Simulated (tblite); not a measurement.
# C3H4ClO (SMILES O=[C]CCCl): GFN2-xTB (GBSA methanol)

What is the vertical ionisation energy of C3H4ClO at GFN2-xTB (GBSA methanol)? 

The results are computed with tblite 0.8.0.

8 further runs of the same task are left out: 8 set aside as unsound or not needed.

## 1. Starting point

The species is C3H4ClO (9 atoms), meant as a doublet with charge 0. As SMILES, `O=[C]CCCl`. The coordinates come from a GFN2-xTB relaxation. This is one conformer, not always the lowest.

Bond lengths: O1–C2 1.187 Å, C2–C3 1.483 Å, C3–C4 1.533 Å, C4–Cl5 1.784 Å, C3–H6 1.094 Å, C3–H7 1.092 Å, C4–H8 1.090 Å, C4–H9 1.090 Å. Some angles: O1–C2–C3 133.1°, C2–C3–C4 114.4°, C3–C4–Cl5 110.5°, C2–C3–H6 106.5°, C2–C3–H7 108.3°, C4–C3–H6 109.6°, C4–C3–H7 110.4°, C3–C4–H8 110.7°, C3–C4–H9 110.9°, Cl5–C4–H8 107.0°.

## 2. Energy and forces at GFN2-xTB (GBSA methanol)

The input, start.sdf:

```

     RDKit          3D

  9  8  0  0  0  0  0  0  0  0999 V2000
   -1.9716   -0.0570    1.1486 O   0  0  0  0  0  1  0  0  0  0  0  0
   -0.8645    0.3182    1.3573 C   0  0  0  0  0  2  0  0  0  0  0  0
    0.4005    0.2193    0.5888 C   0  0  0  0  0  0  0  0  0  0  0  0
    0.2382   -0.3371   -0.8303 C   0  0  0  0  0  0  0  0  0  0  0  0
   -0.5397    0.8700   -1.8882 Cl  0  0  0  0  0  0  0  0  0  0  0  0
    1.0628   -0.4332    1.1647 H   0  0  0  0  0  0  0  0  0  0  0  0
    0.8608    1.2091    0.5583 H   0  0  0  0  0  0  0  0  0  0  0  0
    1.2097   -0.5664   -1.2680 H   0  0  0  0  0  0  0  0  0  0  0  0
   -0.3962   -1.2231   -0.8312 H   0  0  0  0  0  0  0  0  0  0  0  0
  2  1  1  0
  3  2  1  0
  4  3  1  0
  5  4  1  0
  6  3  1  0
  7  3  1  0
  8  4  1  0
  9  4  1  0
M  RAD  2   1   2   2   3
M  END
$$$$
```

The input, job.py:

```python
# GFN2-xTB energy and gradient with ASE
import json
import numpy as np
from ase.io import read
from tblite.ase import TBLite
from ase.units import kJ, mol as mol_
from ase.units import Debye

atoms = read("start.sdf")
start = atoms.get_positions()

atoms.calc = TBLite(
    method="GFN2-xTB",
    charge=0,
    multiplicity=2,
    solvation=("gbsa", "methanol"),
)
print(f"E: {atoms.get_potential_energy() / (kJ / mol_):.6f} kJ/mol")
print(f"Dipole: {np.linalg.norm(atoms.get_dipole_moment()) / Debye:.4f} D")
print("Charges:", np.round(atoms.get_charges(), 4))
print("Forces (eV/angstrom):")
for a, F in zip(atoms, atoms.get_forces()):
    print(f"{a.symbol:<2} {F[0]:11.6f} {F[1]:11.6f} {F[2]:11.6f}")
json.dump(dict(energy=atoms.get_potential_energy(), forces=atoms.get_forces().tolist(), dipole=atoms.get_dipole_moment().tolist(), charges=atoms.get_charges().tolist(),
               symbols=atoms.get_chemical_symbols(), start=start.tolist(), final=atoms.positions.tolist()), open("results.json", "w"))
```

On the command line:

```console
python job.py
```

Standard output:

```text
------------------------------------------------------------
  cycle        total energy    energy error   density error
------------------------------------------------------------
      1     -16.90267373893  -1.7044698E+01   2.0038961E-01
      2     -16.98274228159  -8.0068543E-02   9.3676143E-02
      3     -16.98665925606  -3.9169745E-03   5.6509098E-02
      4     -16.98927636985  -2.6171138E-03   1.3869771E-02
      5     -16.99044183746  -1.1654676E-03   4.6078112E-03
      6     -16.99046504533  -2.3207868E-05   2.5230521E-03
      7     -16.99048208050  -1.7035170E-05   1.7811517E-03
      8     -16.99049398860  -1.1908096E-05   9.3815880E-04
      9     -16.99049682018  -2.8315875E-06   4.7230339E-04
     10     -16.99049839455  -1.5743667E-06   1.4830915E-04
     11     -16.99049844880  -5.4250911E-08   8.6962133E-05
     12     -16.99049844220   6.6063741E-09   8.1218951E-05
     13     -16.99049848737  -4.5179171E-08   1.3898491E-05
------------------------------------------------------------

 total:                                   0.006 sec
E: -44608.547641 kJ/mol
Dipole: 4.0343 D
Charges: [-0.2817  0.1402 -0.0846  0.0274 -0.2388  0.128   0.1199  0.1035  0.0862]
Forces (eV/angstrom):
O    -0.485448   -0.131467   -0.069609
C     0.590466    0.120161   -0.008081
C    -0.067802    0.014959    0.056711
C     0.125557   -0.166623    0.155163
Cl   -0.109949    0.124896   -0.145441
H    -0.021738    0.014466   -0.005993
H    -0.001060   -0.015192    0.024014
H    -0.016513    0.035204    0.008256
H    -0.013513    0.003594   -0.015020
```

Wall time 0.77 s (1 thread of Intel Xeon Platinum 8259CL at 2.50GHz (Skylake/Cascade Lake), shared host).

## 3. The singlet cation, same level

The input, input.sdf:

```

     RDKit          3D

  9  8  0  0  0  0  0  0  0  0999 V2000
   -1.9716   -0.0570    1.1486 O   0  0  0  0  0  1  0  0  0  0  0  0
   -0.8645    0.3182    1.3573 C   0  0  0  0  0  2  0  0  0  0  0  0
    0.4005    0.2193    0.5888 C   0  0  0  0  0  0  0  0  0  0  0  0
    0.2382   -0.3371   -0.8303 C   0  0  0  0  0  0  0  0  0  0  0  0
   -0.5397    0.8700   -1.8882 Cl  0  0  0  0  0  0  0  0  0  0  0  0
    1.0628   -0.4332    1.1647 H   0  0  0  0  0  0  0  0  0  0  0  0
    0.8608    1.2091    0.5583 H   0  0  0  0  0  0  0  0  0  0  0  0
    1.2097   -0.5664   -1.2680 H   0  0  0  0  0  0  0  0  0  0  0  0
   -0.3962   -1.2231   -0.8312 H   0  0  0  0  0  0  0  0  0  0  0  0
  2  1  1  0
  3  2  1  0
  4  3  1  0
  5  4  1  0
  6  3  1  0
  7  3  1  0
  8  4  1  0
  9  4  1  0
M  RAD  2   1   2   2   3
M  END
$$$$
```

The input, run.py:

```python
import json
import numpy as np
from ase.io import read
from tblite.ase import TBLite
from ase.units import kJ, mol as mol_
from ase.units import Debye

molecule = read("input.sdf")
start = molecule.get_positions()

molecule.calc = TBLite(method="GFN2-xTB", charge=1, solvation=("gbsa", "methanol"))
print(f"Potential energy: {molecule.get_potential_energy() / (kJ / mol_):.6f} kJ/mol")
print(f"Dipole: {np.linalg.norm(molecule.get_dipole_moment()) / Debye:.4f} D")
print("Charges:", np.round(molecule.get_charges(), 4))
print("Forces (eV/angstrom):")
for a, F in zip(molecule, molecule.get_forces()):
    print(f"{a.symbol:<2} {F[0]:11.6f} {F[1]:11.6f} {F[2]:11.6f}")
json.dump(dict(energy=molecule.get_potential_energy(), forces=molecule.get_forces().tolist(), dipole=molecule.get_dipole_moment().tolist(), charges=molecule.get_charges().tolist(),
               symbols=molecule.get_chemical_symbols(), start=start.tolist(), final=molecule.positions.tolist()), open("results.json", "w"))
```

On the command line:

```console
python run.py
```

Standard output:

```text
------------------------------------------------------------
  cycle        total energy    energy error   density error
------------------------------------------------------------
      1     -16.42809422695  -1.6570118E+01   2.3292629E-01
      2     -16.43352937004  -5.4351431E-03   1.4570395E-01
      3     -16.58312947289  -1.4960010E-01   1.1650463E-01
      4     -16.61333360220  -3.0204129E-02   5.4378932E-02
      5     -16.62196057034  -8.6269681E-03   1.6282511E-02
      6     -16.62264682096  -6.8625062E-04   1.0440828E-02
      7     -16.62289841721  -2.5159625E-04   5.8096867E-03
      8     -16.62297057977  -7.2162553E-05   4.3062932E-03
      9     -16.62304996658  -7.9386815E-05   1.2447009E-03
     10     -16.62305615874  -6.1921561E-06   6.4102253E-04
     11     -16.62305707357  -9.1482927E-07   2.9237312E-04
     12     -16.62305719693  -1.2336290E-07   2.0710890E-04
     13     -16.62305733384  -1.3690758E-07   9.5148315E-05
     14     -16.62305735154  -1.7697133E-08   5.9811464E-05
     15     -16.62305735734  -5.8058482E-09   1.6944566E-05
------------------------------------------------------------

 total:                                   0.006 sec
Potential energy: -43643.831087 kJ/mol
Dipole: 2.5177 D
Charges: [ 0.0073  0.3255 -0.0866  0.003  -0.1272  0.2586  0.2431  0.2143  0.162 ]
Forces (eV/angstrom):
O     4.552209    2.438844    2.462857
C    -3.531101   -3.497368   -4.975178
C    -0.672225    0.904729    2.240231
C    -0.966582   -0.165549    0.103961
Cl   -0.089068    0.175423   -0.317578
H     0.244567   -0.036319    0.168710
H     0.241586    0.136705    0.046438
H     0.186904    0.157386    0.320163
H     0.033709   -0.113850   -0.049604
```

It took 0.77 s on 1 thread of Intel Xeon Platinum 8259CL at 2.50GHz (Skylake/Cascade Lake), shared host.

## 4. Results

At GFN2-xTB (GBSA methanol):

| quantity | value |
| --- | --- |
| doublet C3H4ClO: total energy | -16.99050 Eh |
| doublet C3H4ClO: dipole moment | 4.03 D |
| doublet C3H4ClO: largest force on an atom | 0.603 eV/Å |
| singlet cation: total energy | -16.62306 Eh |
| singlet cation: largest force on an atom | 7.032 eV/Å |
| vertical ionisation energy (to the singlet cation) | 9.999 eV |

In words: The vertical ionisation energy comes to 10.00 eV (231 kcal/mol). The largest force (doublet C3H4ClO) is 0.60 eV/Å: the shape isn't a stationary point for this species at this level. The continuum is in equilibrium with both charges, so this lies below a true vertical value in solution, where the slow polarisation stays frozen. Only the singlet of the ionised species was computed; a triplet could lie lower. No empirical shift is applied, and without it xTB methods put this difference several eV too high. Mulliken charges (doublet C3H4ClO) run from -0.28 on O1 to +0.14 on C2.
